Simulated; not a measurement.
Antifluorite Na₂Se was calculated with dielectric-dependent PBE hybrid (PAW).

Settings: plane-wave cutoff 460 eV, 6×6×6 k mesh, Fermi–Dirac smearing 0.01 eV, scalar-relativistic PAW data made under PBE.

Cell (measured lattice):

```cif
data_Na8Se4
_chemical_formula_sum 'Na8 Se4'
_space_group_name_H-M_alt 'Fm-3m'
_space_group_IT_number 225
_space_group_name_Hall '-F 4 2 3'
_cell_length_a 6.82320
_cell_length_b 6.82320
_cell_length_c 6.82320
_cell_angle_alpha 90.000
_cell_angle_beta 90.000
_cell_angle_gamma 90.000
loop_
_atom_site_label
_atom_site_type_symbol
_atom_site_symmetry_multiplicity
_atom_site_Wyckoff_symbol
_atom_site_fract_x
_atom_site_fract_y
_atom_site_fract_z
_atom_site_occupancy
Na1 Na 8 c 0.25000 0.25000 0.25000 1
Se1 Se 4 a 0.00000 0.00000 0.00000 1
```
(The calculation used a cell of 3 atoms; values per cell refer to that cell.)

Problem. Estimate the band gap that the calculation returns.

Solution. 
* **band gap**: 3.62 eV (on the SCF k mesh) (direct)

Note: cell and atoms aren't relaxed at this level (pressure -0.3 GPa).

Spin–orbit coupling is not included.

Static lattice: no zero-point or thermal effects.
